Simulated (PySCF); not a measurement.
hydrogen sulfide (H₂S), SMILES S. Atoms are numbered in the order given.

```xyz
3

S      0.0000     0.0000     0.1033
H      0.0000    -0.9673    -0.8265
H      0.0000     0.9673    -0.8265
```
Charge 0, spin multiplicity 1.

Geometry: PBE0-D3(BJ)/def2-TZVPD.

All values below come from r2SCAN/def2-TZVPD run with PySCF.

Mulliken values depend strongly on the basis, most of all with diffuse functions as here. ESP charges are fitted to the potential on shells at 1.4 to 2.0 van der Waals radii. Atomic charges (e):

| atom | meta-Löwdin | ESP fit | Mulliken | IAO |
|---|---|---|---|---|
| S1 | -0.22 | -0.30 | -0.39 | -0.22 |
| H2 | 0.11 | 0.15 | 0.20 | 0.11 |
| H3 | 0.11 | 0.15 | 0.20 | 0.11 |
